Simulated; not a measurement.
Stretching the O1–H2 bond in H2O (SMILES O) (multiplicity 1 held, fragments rigid). Energies count from the point at 0.963 Å.
Geometry at that point (charge 0, multiplicity 1):
```xyz
3

O     -0.00055     0.11689     0.00000
H     -0.76281    -0.47114     0.00000
H      0.76721    -0.46394     0.00000
```

R- and RO- levels are restricted; in cc, def2 and unpolarised 6-31G sets they are followed outwards from rest. Active spaces are followed from a long bond inwards. Levels need not reach the same state.

Correlated levels freeze the cores.

Programs: an electronic-structure code (Gaussian orbitals). Each number belongs to the level named beside it.

R-PBE/cc-pVTZ gives 645.8 kJ/mol for the energy at R = 3.081 Å.

Problem. Where do these levels fall relative to PBE: R-r2SCAN/cc-pVTZ, R-wB97X-V/cc-pVTZ, R-MP2/cc-pVTZ, R-CCSD(T)/cc-pVTZ, SC-NEVPT2 on CASSCF(2,2)/cc-pVTZ, FIC-MRCISD+Q on CASSCF(2,2)/cc-pVTZ.

Solution. R-r2SCAN/cc-pVTZ 46.9; R-wB97X-V/cc-pVTZ 156.4; R-MP2/cc-pVTZ -38.2; R-CCSD(T)/cc-pVTZ -171.6; SC-NEVPT2 on CASSCF(2,2)/cc-pVTZ -129.0; FIC-MRCISD+Q on CASSCF(2,2)/cc-pVTZ -141.3 kJ/mol. 2 of 6 lie above PBE; the widest gap is to R-CCSD(T)/cc-pVTZ. With the bond this far stretched, restricted coupled cluster breaks down: the R-CCSD(T) value, below both multireference levels, reflects a failure of the method and is not the bond's true energy.

Doubts at one or more of the structures used: a restricted determinant that unrestricted orbitals would lower (R-PBE/cc-pVTZ, R-r2SCAN/cc-pVTZ, R-wB97X-V/cc-pVTZ, R-MP2/cc-pVTZ, R-CCSD(T)/cc-pVTZ); other coupled-cluster roots lie near (R-CCSD(T)/cc-pVTZ).

The program is a quantum-chemistry and plane-wave code.
